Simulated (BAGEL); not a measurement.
**C5H7N (2-methyl-1H-pyrrole): HF/6-31G(d) (density fitting with cc-pvqz-jkfit, spherical functions)**

Aim: the vertical ionisation energy of C5H7N (2-methyl-1H-pyrrole) at HF/6-31G* (density fitting with cc-pvqz-jkfit, spherical functions), from 2 runs. 

The calculation is run with BAGEL 1.2.2.

2 further runs of the same task are left out: 1 that didn't finish, 1 set aside as unsound or not needed. Runs told in other sessions of the task aren't counted.

### 1 Starting point

C5H7N has 13 atoms, charge 0, and is taken as a singlet. As SMILES, `Cc1ccc[nH]1`. Geometry: relaxed at PBE0-D4/def2-TZVP.

Bond lengths: C1–C2 1.484 Å, C2–C3 1.373 Å, C3–C4 1.418 Å, C4–C5 1.369 Å, C2–N6 1.366 Å, C5–N6 1.366 Å, C1–H7 1.090 Å, C1–H8 1.095 Å, C1–H9 1.095 Å, C3–H10 1.079 Å, C4–H11 1.079 Å, C5–H12 1.078 Å, N6–H13 1.004 Å. Some angles: C1–C2–C3 131.1°, C1–C2–N6 122.0°, C3–C2–N6 106.9°, C2–C3–C4 107.9°, C3–C4–C5 107.2°, C4–C5–N6 107.6°, C2–N6–C5 110.5°, C2–C1–H7 109.7°, C2–C1–H8 112.1°, C2–C1–H9 112.1°.

### 2 The energy at HF/6-31G(d) (density fitting with cc-pvqz-jkfit, spherical functions)

File job.json:

```json
{ "bagel" : [

{
  "title" : "molecule",
  "basis" : "6-31gs.json",
  "df_basis" : "cc-pvqz-jkfit",
  "angstrom" : "true",
  "geometry" : [
    { "atom" : "C", "xyz" : [      -0.349910,      -0.743020,       1.739150 ] },
    { "atom" : "C", "xyz" : [      -0.027810,      -0.213960,       0.390360 ] },
    { "atom" : "C", "xyz" : [       0.946110,      -0.570620,      -0.509790 ] },
    { "atom" : "C", "xyz" : [       0.809510,       0.259290,      -1.651460 ] },
    { "atom" : "C", "xyz" : [      -0.244690,       1.100250,      -1.416530 ] },
    { "atom" : "N", "xyz" : [      -0.741230,       0.802960,      -0.178710 ] },
    { "atom" : "H", "xyz" : [       0.342250,      -1.545050,       1.995040 ] },
    { "atom" : "H", "xyz" : [      -1.364040,      -1.152820,       1.788600 ] },
    { "atom" : "H", "xyz" : [      -0.265600,       0.026450,       2.513510 ] },
    { "atom" : "H", "xyz" : [       1.678550,      -1.348750,      -0.358060 ] },
    { "atom" : "H", "xyz" : [       1.415820,       0.241350,      -2.543370 ] },
    { "atom" : "H", "xyz" : [      -0.678780,       1.878880,      -2.022560 ] },
    { "atom" : "H", "xyz" : [      -1.520190,       1.265030,       0.253820 ] }
  ]
},

{
  "title" : "hf"
},

{
  "title" : "print",
  "file" : "orbitals.molden",
  "orbitals" : "true"
}

]}
```

The basis set 6-31G* is read from a file made from the Basis Set Exchange's data (not shown).

The run is started by

```
$ BAGEL_NUM_THREADS=1 BAGEL job.json > job.out
```

Standard output:

```text
* using 1 threads per process

  ===============================================================
  ===============================================================

  *** Geometry ***

  { "atom" : "C", "xyz" : [     -0.661234,     -1.404104,      3.286517 ] },
  { "atom" : "C", "xyz" : [     -0.052553,     -0.404326,      0.737673 ] },
  { "atom" : "C", "xyz" : [      1.787889,     -1.078316,     -0.963363 ] },
  { "atom" : "C", "xyz" : [      1.529752,      0.489987,     -3.120807 ] },
  { "atom" : "C", "xyz" : [     -0.462397,      2.079171,     -2.676854 ] },
  { "atom" : "N", "xyz" : [     -1.400722,      1.517374,     -0.337713 ] },
  { "atom" : "H", "xyz" : [      0.646759,     -2.919721,      3.770079 ] },
  { "atom" : "H", "xyz" : [     -2.577662,     -2.178514,      3.379964 ] },
  { "atom" : "H", "xyz" : [     -0.501911,      0.049983,      4.749846 ] },
  { "atom" : "H", "xyz" : [      3.172000,     -2.548768,     -0.676635 ] },
  { "atom" : "H", "xyz" : [      2.675512,      0.456085,     -4.806273 ] },
  { "atom" : "H", "xyz" : [     -1.282708,      3.550569,     -3.822084 ] },
  { "atom" : "H", "xyz" : [     -2.872743,      2.390560,      0.479650 ] },

  Number of auxiliary basis functions:      993

  Since a DF basis is specified, we compute 2- and 3-index integrals:
    o Being stored without compression. Storage requirement is 0.076 GB

  Number of basis functions:       98
  Number of electrons      :       44

    * METHOD: MOLECULE                             2.22

  *** RHF ***

  === Nuclear Repulsion ===
   222.8665590274

      * DIIS with orbital gradients will be used.

  === RHF iteration (6-31gs.json) ===
      0       -247.67276669          0.01518299           0.36
      1       -247.82029208          0.00650325           0.35
      2       -247.84410941          0.00182924           0.35
      3       -247.84627285          0.00040238           0.35
      4       -247.84638678          0.00010867           0.35
      5       -247.84639573          0.00002827           0.35
      6       -247.84639674          0.00001438           0.35
      7       -247.84639712          0.00000430           0.35
      8       -247.84639717          0.00000139           0.35
      9       -247.84639717          0.00000059           0.35
     10       -247.84639717          0.00000024           0.35
     11       -247.84639717          0.00000011           0.35
     12       -247.84639717          0.00000003           0.35
     13       -247.84639717          0.00000001           0.36
     14       -247.84639717          0.00000001           0.35
    * SCF iteration converged.

    * Permanent dipole moment:
           (    0.585871,    -0.291264,    -0.416641) a.u.

    * METHOD: HF                                   6.00

    * METHOD: PRINT                                0.03

  ===============================================================
```

Run time: 8.7 s. Hardware: 1 thread of Arm Neoverse N1, shared host; peak memory 0.25 GiB.

### 3 The doublet cation

File input.json:

```json
{ "bagel": [

{
  "title": "molecule",
  "basis": "6-31gs.json",
  "df_basis": "cc-pvqz-jkfit",
  "angstrom": true,
  "geometry": [
    { "atom": "C", "xyz": [      -0.349910,      -0.743020,       1.739150 ] },
    { "atom": "C", "xyz": [      -0.027810,      -0.213960,       0.390360 ] },
    { "atom": "C", "xyz": [       0.946110,      -0.570620,      -0.509790 ] },
    { "atom": "C", "xyz": [       0.809510,       0.259290,      -1.651460 ] },
    { "atom": "C", "xyz": [      -0.244690,       1.100250,      -1.416530 ] },
    { "atom": "N", "xyz": [      -0.741230,       0.802960,      -0.178710 ] },
    { "atom": "H", "xyz": [       0.342250,      -1.545050,       1.995040 ] },
    { "atom": "H", "xyz": [      -1.364040,      -1.152820,       1.788600 ] },
    { "atom": "H", "xyz": [      -0.265600,       0.026450,       2.513510 ] },
    { "atom": "H", "xyz": [       1.678550,      -1.348750,      -0.358060 ] },
    { "atom": "H", "xyz": [       1.415820,       0.241350,      -2.543370 ] },
    { "atom": "H", "xyz": [      -0.678780,       1.878880,      -2.022560 ] },
    { "atom": "H", "xyz": [      -1.520190,       1.265030,       0.253820 ] }
  ]
},

{
  "title": "uhf",
  "charge": 1,
  "nopen": 1
},

{
  "title": "print",
  "file": "orbitals.molden",
  "orbitals": true
}

]}
```

The basis set 6-31G* is read from a file made from the Basis Set Exchange's data (not shown).

The run is started by

```
$ BAGEL_NUM_THREADS=1 BAGEL input.json > input.out
```

Standard output:

```text
* using 1 threads per process

  ===============================================================
  ===============================================================

  *** Geometry ***

  { "atom" : "C", "xyz" : [     -0.661234,     -1.404104,      3.286517 ] },
  { "atom" : "C", "xyz" : [     -0.052553,     -0.404326,      0.737673 ] },
  { "atom" : "C", "xyz" : [      1.787889,     -1.078316,     -0.963363 ] },
  { "atom" : "C", "xyz" : [      1.529752,      0.489987,     -3.120807 ] },
  { "atom" : "C", "xyz" : [     -0.462397,      2.079171,     -2.676854 ] },
  { "atom" : "N", "xyz" : [     -1.400722,      1.517374,     -0.337713 ] },
  { "atom" : "H", "xyz" : [      0.646759,     -2.919721,      3.770079 ] },
  { "atom" : "H", "xyz" : [     -2.577662,     -2.178514,      3.379964 ] },
  { "atom" : "H", "xyz" : [     -0.501911,      0.049983,      4.749846 ] },
  { "atom" : "H", "xyz" : [      3.172000,     -2.548768,     -0.676635 ] },
  { "atom" : "H", "xyz" : [      2.675512,      0.456085,     -4.806273 ] },
  { "atom" : "H", "xyz" : [     -1.282708,      3.550569,     -3.822084 ] },
  { "atom" : "H", "xyz" : [     -2.872743,      2.390560,      0.479650 ] },

  Number of auxiliary basis functions:      993

  Since a DF basis is specified, we compute 2- and 3-index integrals:
    o Being stored without compression. Storage requirement is 0.076 GB

  Number of basis functions:       98
  Number of electrons      :       44

    * METHOD: MOLECULE                             2.24

  *** Open-shell HF ***

  === Nuclear Repulsion ===
   222.8665590274

      * DIIS with orbital gradients will be used.

  === UHF iteration (6-31gs.json) ===
      0       -247.46154456          0.02583943           0.70
      1       -247.59102917          0.00995243           0.70
      2       -247.60627081          0.00483149           0.70
      3       -247.61047727          0.00109257           0.70
      4       -247.61133095          0.00039190           0.70
      5       -247.61151060          0.00018150           0.70
      6       -247.61170967          0.00011278           0.70
      7       -247.61177295          0.00008794           0.70
      8       -247.61180758          0.00008092           0.70
      9       -247.61184507          0.00007690           0.70
[... 15 lines of this table left out ...]
     25       -247.61212003          0.00000003           0.70
     26       -247.61212003          0.00000002           0.70
     27       -247.61212003          0.00000001           0.70
     28       -247.61212003          0.00000000           0.70
    * SCF iteration converged.

    * S^2 (UHF) is 0.8221

    * Permanent dipole moment:
           (    0.392731,    -0.334813,    -0.052264) a.u.

    * METHOD: UHF                                 21.03

    * METHOD: PRINT                                0.04

  ===============================================================
```

It took 24 s on 1 thread of Arm Neoverse N1, shared host; peak memory 0.26 GiB.

### 4 Results

Level: HF/6-31G* (density fitting with cc-pvqz-jkfit, spherical functions).

| quantity | value |
| --- | --- |
| singlet C5H7N: total energy | -247.84640 Eh |
| singlet C5H7N: dipole moment | 1.97 D |
| singlet C5H7N: HOMO energy | -7.58 eV |
| singlet C5H7N: LUMO energy | 5.48 eV |
| singlet C5H7N: HOMO–LUMO gap | 13.06 eV |
| doublet cation: total energy | -247.61212 Eh |
| doublet cation: ⟨S²⟩ | 0.822 |
| vertical ionisation energy (to the doublet cation) | 6.375 eV |

What this shows: Removing an electron at fixed nuclei costs 6.38 eV (147 kcal/mol). −ε(HOMO) before ionisation, 7.58 eV, is 1.21 eV above this ionisation energy.
